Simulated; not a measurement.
System: O, net charge 0, triplet state.

Quantity: singlet-triplet gap (E(singlet) - E(triplet); the singlet is one closed-shell determinant, which may describe it poorly; each state is the SCF solution reached for its spin; for the singlet the Hartree-Fock reference is unstable and T1 is 0.005), in kJ/mol. Valence correlation only, unless marked. Open shells are spin-unrestricted. No spin-orbit coupling. No relativistic terms. CBS marks a two-point X^-3 extrapolation of the correlation energy; Hartree-Fock from the larger set.

```
level                                 program  singlet-triplet gap (kJ/mol)
------------------------------------  -------  ----------------------------
B3LYP/def2-TZVPD                      unnamed                         266.1
CAM-B3LYP/def2-TZVPD                  unnamed                         268.3
wB97X-V/def2-TZVPD                    unnamed                         255.1
B2PLYP/def2-TZVPD                     unnamed                         268.4
SCS-MP2/def2-SVPD                     unnamed                         268.7
CCSD/def2-SVPD                        unnamed                             ?
CCSD(T)/CBS(aug-cc-pVTZ,aug-cc-pVQZ)  unnamed                             ?
```

Problem. Complete the blanks.

Solution. 
- CCSD/def2-SVPD, singlet-triplet gap (kJ/mol): 237.6
- CCSD(T)/CBS(aug-cc-pVTZ,aug-cc-pVQZ), singlet-triplet gap (kJ/mol): 208.6

The program is a first-principles code.
